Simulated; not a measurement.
Geometry optimisation, RKS PBE-D4/6-31G* in the program.

Input file:

```yaml
crystal:
  periodic: [false, false, false]
  atoms:
    - { symbol: C, position_ang: [-0.4568, 0.7841, -0.8619] }
    - { symbol: C, position_ang: [-0.406, -0.4342, -0.054] }
    - { symbol: C, position_ang: [0.726, -0.5503, 0.8868] }
    - { symbol: S, position_ang: [-1.4648, -1.6449, -0.1998] }
    - { symbol: H, position_ang: [-1.3741, 0.821, -1.553] }
    - { symbol: H, position_ang: [-0.5763, 1.7049, -0.2023] }
    - { symbol: H, position_ang: [0.4249, 0.9366, -1.4783] }
    - { symbol: H, position_ang: [1.33803, -1.45737, 0.69781] }
    - { symbol: H, position_ang: [1.43654, 0.30286, 0.89498] }
    - { symbol: H, position_ang: [0.37334, -0.68423, 1.92655] }
basis:
  gaussian: { orbitals: "6-31G*" }
hamiltonian:
  xc: pbe
  dispersion: d4
relax:
  f_tol: 0.015
  max_steps: 40
output:
  orbitals: {}
```

Command:

```bash
$ dft run input.yaml --threads 1 --pin off --max-ram 2048MiB --backend cpu --events-out ev --progress --plain --runs-dir out
```

**Question.** Where does it end, and by what steps?

**Answer.** The run converged. The force dipped under the threshold on the way, but the program's further checks kept it going. After 22 steps the energy has fallen by 0.208 eV; H10 moved furthest, 0.85 Å.

```tsv
step	energy less start (eV)	largest force component (eV/Å)	accepted
0	0.0000	2.326	yes
1	-0.1372	0.742	yes
2	-0.1536	0.414	yes
3	-0.1685	0.015	yes
4	-0.1690	0.087	yes
5	-0.1745	0.130	yes
6	-0.1760	0.037	yes
7	-0.1903	0.045	yes
8	-0.1921	0.052	yes
9	-0.2009	0.079	yes
10	-0.1834	0.546	no
11	-0.1952	0.418	no
12	-0.2034	0.026	yes
13	-0.2044	0.149	yes
14	-0.2030	0.219	no
15	-0.2060	0.060	yes
16	-0.2067	0.007	yes
17	-0.2071	0.016	yes
18	-0.2072	0.038	yes
19	-0.2074	0.010	yes
20	-0.2074	0.019	yes
21	-0.2074	0.027	yes
22	-0.2075	0.010	yes
```

```xyz
10
Properties=species:S:1:pos:R:3
C -0.568 0.843 -0.756
C -0.329 -0.520 -0.159
C 0.772 -0.585 0.868
S -1.208 -1.843 -0.596
H -1.385 0.831 -1.490
H -0.803 1.573 0.043
H 0.356 1.210 -1.244
H 0.901 -1.600 1.267
H 1.727 -0.243 0.423
H 0.557 0.112 1.701
```

Whether the end is a true minimum wasn't checked by a vibrational analysis.

The run took 58 s on 1 thread of Arm Neoverse V1, on a shared host, peak memory 0.11 GiB.
